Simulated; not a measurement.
in.yaml

```yaml
crystal:
  periodic: [false, false, false]
  atoms:
    - {symbol: P, position_ang: [0.000000, 0.000000, -1.596600]}
    - {symbol: N, position_ang: [0.000000, 0.000000, -0.006400]}
    - {symbol: Si, position_ang: [0.000000, 0.000000, 1.603000]}
basis:
  gaussian: {orbitals: STO-3G}
magnetization: {spin_polarized: true, initial_magnetization: 2}
correlation: {method: ccsd_t, electrons: all}
scf: {lower_state_search: off}
```

```sh
$ dft run in.yaml --threads 1 --pin off --events-out ev --progress --plain --max-ram 2393MiB
```

Q: Roughly how long does this take on 1 thread of Arm Neoverse V1, shared host, and how much host memory?

A: 0.6 s wall and 0.08 GiB.

```
these checks for a lower state are left out or cut short: stability, starts, cluster_reference, orbital_swaps, neighbouring_geometries, increment
254 factors; integrals over basis functions are off by at most 1.9e-5 eV
mean field evaluation 1: about -18398.2378 eV, gradient 1.3e1 eV
mean field evaluation 2: about -18398.2801 eV, gradient 1.3e1 eV
mean field evaluation 4: about -18400.0971 eV, gradient 2.9e0 eV
mean field evaluation 8: about -18400.6539 eV, gradient 4.2e-1 eV
mean field evaluation 16: about -18400.6525 eV, gradient 2.2e-6 eV
mean field -18400.65248554 eV, -676.2115064332 hartree, gradient 2.2e-6 eV, S^2 2.365101; 0 other end points of the search recorded, 0 dependent functions left out
reference -18400.65248554 eV, -676.2115064332 hartree; 19, 17 occupied and 4, 6 virtual orbitals, 254 factors
second order -3.32707672 eV of doubles, -0.00000000 eV of singles
cycle   1  -3.38887818 eV  change   -6.2e-2 eV  update   1.1e-1
cycle   2  -3.69336277 eV  change   -3.0e-1 eV  update   5.4e-2
cycle   3  -3.91007530 eV  change   -2.2e-1 eV  update   3.7e-2
cycle   4  -3.95114246 eV  change   -4.1e-2 eV  update   1.4e-2
cycle   5  -3.96563094 eV  change   -1.4e-2 eV  update   5.2e-3
cycle   6  -3.97092482 eV  change   -5.3e-3 eV  update   2.9e-3
cycle   7  -3.97178827 eV  change   -8.6e-4 eV  update   1.4e-3
cycle   8  -3.97291683 eV  change   -1.1e-3 eV  update   7.1e-4
cycle   9  -3.97277650 eV  change    1.4e-4 eV  update   3.0e-4
cycle  10  -3.97272642 eV  change    5.0e-5 eV  update   1.3e-4
cycle  11  -3.97273546 eV  change   -9.0e-6 eV  update   6.1e-5
cycle  12  -3.97274729 eV  change   -1.2e-5 eV  update   2.3e-5
perturbative correction -0.18023255 eV, -0.0066234239 hartree
Total energy: -18404.80546537 eV, -676.3641256273 hartree
Checks for a lower state left out: stability, starts, cluster_reference, orbital_swaps, neighbouring_geometries, increment
```
